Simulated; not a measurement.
Geometry optimisation, RHF/def2-SVP.

The input (input.yaml):

```yaml
crystal:
  periodic: [false, false, false]
  atoms:
    - { symbol: B, position_ang: [-0.076513, -0.41593, -0.14589] }
    - { symbol: H, position_ang: [-0.061409, -0.802618, 0.98155] }
    - { symbol: O, position_ang: [1.010591, -0.500695, -0.931711] }
    - { symbol: H, position_ang: [1.775952, -0.893317, -0.539714] }
    - { symbol: H, position_ang: [-1.067391, 0.056949, -0.623156] }
    - { symbol: Si, position_ang: [0.126346, 2.475018, 1.118637] }
    - { symbol: H, position_ang: [0.769286, 3.162829, 2.266233] }
    - { symbol: H, position_ang: [0.856512, 2.811434, -0.124201] }
    - { symbol: H, position_ang: [-1.281947, 2.917357, 1.008671] }
    - { symbol: H, position_ang: [0.170173, 1.025372, 1.34948] }
basis:
  gaussian: { orbitals: def2-SVP }
hamiltonian:
  xc: hf
relax:
  f_tol: 0.03
  max_steps: 50
```

Launched with:

```bash
$ dft run input.yaml --threads 1 --pin off --max-ram 2048MiB --backend cpu --events-out ev --progress --plain --runs-dir out
```

Where does it end, and by what steps?

The run ended unconverged. The force dipped under the threshold on the way, but the program's further checks kept it going. After 49 steps the energy has fallen by 0.391 eV; H2 moved furthest, 2.26 Å.

| step | energy less start (eV) | largest force component (eV/Å) | accepted |
| --- | --- | --- | --- |
| 0 | 0.0000 | 0.614 | yes |
| 2 | -0.2598 | 0.203 | yes |
| 4 | -0.3277 | 0.186 | yes |
| 6 | -0.3386 | 0.146 | yes |
| 8 | -0.3402 | 0.058 | yes |
| 10 | -0.3407 | 0.159 | no |
| 12 | -0.3425 | 0.054 | yes |
| 14 | -0.3433 | 0.040 | yes |
| 16 | -0.3436 | 0.042 | yes |
| 18 | -0.3439 | 0.068 | yes |
| 20 | -0.3443 | 0.051 | yes |
| 22 | -0.3451 | 0.109 | yes |
| 24 | -0.3463 | 0.077 | yes |
| 26 | -0.3472 | 0.319 | no |
| 28 | -0.3516 | 0.117 | yes |
| 30 | -0.3558 | 0.228 | yes |
| 32 | -0.3672 | 0.482 | yes |
| 34 | -0.3776 | 0.191 | yes |
| 36 | -0.3798 | 0.407 | no |
| 38 | -0.3856 | 0.175 | yes |
| 40 | -0.3883 | 0.018 | yes |
| 42 | -0.3887 | 0.112 | yes |
| 44 | -0.3898 | 0.051 | yes |
| 46 | -0.3905 | 0.098 | yes |
| 48 | -0.3913 | 0.087 | yes |
| 49 | -0.3909 | 0.136 | no |

```xyz
10
Properties=species:S:1:pos:R:3
B -0.323 -1.132 -0.473
H 0.082 -2.230 -0.771
O 0.538 -0.146 -0.172
H 1.451 -0.388 -0.219
H -1.495 -0.881 -0.429
Si 0.390 2.912 1.279
H 0.381 4.247 1.927
H 1.394 2.924 0.189
H -0.956 2.632 0.736
H 0.760 1.897 2.292
```

Run time: 61 s on 1 thread of Arm Neoverse V2, on a shared host, peak memory 0.15 GiB.
